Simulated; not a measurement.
Results of r²SCAN (PAW) for fcc Ni.

A relaxed, unreconstructed slab of the (111) face has 6 atoms, two equal faces of 5.241 Å² each and an energy of -35070.3442 eV. A bulk cell of 3 atoms with the same orientation and in-plane k mesh has -17535.8703 eV. Energies are extrapolated to zero smearing.

Numerical settings: plane-wave cutoff 500 eV, 30×30×1 k mesh (along the axes of the cell as run), Fermi–Dirac smearing 0.1 eV, spin-polarised with parallel moments, scalar-relativistic PAW data made under PBE.

Worked out: γ = (E_slab − N E_bulk per atom)/2A = [-35070.3442 − 6 × (-17535.8703/3)]/(2 × 5.241) = 0.1332 eV/Å². With 16.022 J/m² per eV/Å² this is 2.13 J/m², or 0.70 eV per surface cell and face.
